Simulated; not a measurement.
# AlH5N2: structure from calculated spectroscopic constants

These gas-phase data were calculated for one isomer of AlH5N2 at PBE0-D4/def2-SVP (harmonic, unscaled wavenumbers; equilibrium rotational constants with average atomic masses):

| Quantity | Value |
| --- | --- |
| rotational constants | 26.71, 5.993, 4.895 GHz |
| all wavenumbers above 1500 cm⁻¹ | 3714, 3714, 3623, 3622, 1954, 1534, 1526 |

Candidates:

(1) `[NH2][AlH][NH2]`, a singlet
(2) `N[NH][AlH2]`, a singlet

Question: Which structure fits?

Answer: Candidate (1). 4 modes lie between 3250 and 3800 cm⁻¹, one for each N–H bond, while (2) has 3.

The same quantities for all candidates:

```tsv
	rotational constants (GHz)	wavenumbers above 1500 cm⁻¹	E above the lowest, PBE0-D4/def2-SVP (kcal/mol)
(1)	26.71, 5.993, 4.895	3714, 3714, 3623, 3622, 1954, 1534, 1526	0.0
(2)	38.01, 5.18, 4.673	3592, 3579, 3509, 1950, 1938, 1659	58.9
```

Harmonic stretches to hydrogen usually lie a few per cent above observed fundamentals. Each candidate is one conformer. Programs: an electronic-structure code.

Time and hardware: 4 timed runs behind this (inputs of 8 atoms) took 3.3 to 20 s of wall time each, on 2 threads of Intel Xeon 6975P-C (Granite Rapids). The hosts were shared with other jobs. The program was a development build.
